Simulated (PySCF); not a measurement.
# Bonding in acetyl cyanide

Compound: acetyl cyanide, C₃H₃NO.
SMILES with atom numbers: `[CH3:1][C:2](=[O:3])[C:4]#[N:5]` (hydrogens: H6, H7, H8 on C1)

Geometry (PBE0-D3(BJ)/def2-TZVP, Å), atoms numbered from 1 in this order:
```xyz
8
C3H3NO angstrom
C     -0.958   -0.014    0.121
C      0.423    0.540    0.004
O      0.726    1.695    0.112
C      1.469   -0.470   -0.265
N      2.264   -1.274   -0.475
H     -0.999   -0.712    0.962
H     -1.207   -0.585   -0.778
H     -1.668    0.798    0.268
```

Bond orders from the PBE0/pcSseg-2 density (PySCF). Geometry: PBE0-D3(BJ)/def2-TZVP; no solvent, vibrations or thermal averaging.

Task: How far do the computed orders between heavy atoms stray from the drawn ones?

Result: The largest departure is 0.085, at C2–C4 (drawn single, 0.915).

Task: Set the Mayer orders of the bonds between heavy atoms beside their lengths.

Result: 
```
 bond  drawn as  length (Å)  Mayer order
C1–C2    single       1.493        1.003
C2–O3    double       1.199        2.030
C2–C4    single       1.479        0.915
C4–N5    triple       1.150        2.993
```

By pair of heavy elements: C–C: lowest C2–C4 (0.915, 1.479 Å), highest C1–C2 (1.003, 1.493 Å); in 1 of the 1 pairs the longer bond (by over 0.003 Å) has the higher order (by 0.02 or more).

Task: And the bonds to hydrogen?

Result: C–H: 0.96 to 0.99 (3 bonds).

Task: Sum the orders of all bonds at each heavy atom with more than one neighbour and set the sums beside the valence in the SMILES.

Result: C1 3.924 (drawn 4), C2 3.948 (drawn 4), C4 3.908 (drawn 4). Orders between atoms that aren't bonded are not in these sums.

Mayer orders depend on the basis set.

The run behind these numbers computed NMR shieldings as well. Time: 30 s; peak memory 0.78 GiB. Hardware: an Arm Neoverse N1 with one thread, shared host.
